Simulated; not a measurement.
CH₅ClSi (`C[SiH2]Cl`). Charge 0, multiplicity 1.

```xyz
8

C    -0.8445   -0.2518   -0.4948
Si    0.7668    0.2337    0.2902
Cl    0.6015    0.1155    2.3423
H    -0.7639   -0.1891   -1.5836
H    -1.6486    0.4115   -0.1703
H    -1.1124   -1.2759   -0.2276
H     1.1348    1.6320   -0.0411
H     1.8663   -0.6759   -0.1151
```

Problem. What are the harmonic wavenumbers in cm⁻¹ at PBE0-D4/def2-TZVP (finite differences of forces, unscaled)? (An estimate is asked.)

Solution. The calculation gave: 164, 198, 492, 528, 678, 699, 755, 883, 910, 959, 1278, 1442, 1448, 2235, 2240, 3053, 3137, 3149.

Problem. Is this a minimum?

Solution. Yes, all 18 modes are real.

Problem. Give the ideal-gas thermochemistry at 298.15 K and 1 bar (rigid rotor, harmonic oscillator; point group Cs, symmetry number 1).

Solution. Zero-point energy 145.0 kJ/mol; H(298) − E = 160.5 kJ/mol; entropy 298.1 J/(mol·K), of which translation 163.6, rotation 104.1, vibration 30.4; G(298) − E = 71.6 kJ/mol.

Wall times of runs on this molecule (8 atoms): PBE0-D4/def2-TZVP relaxation, 17 s; PBE0-D4/def2-TZVP vibrational analysis, 74 s. They ran on 2 threads (processor not recorded). The program was a development build.
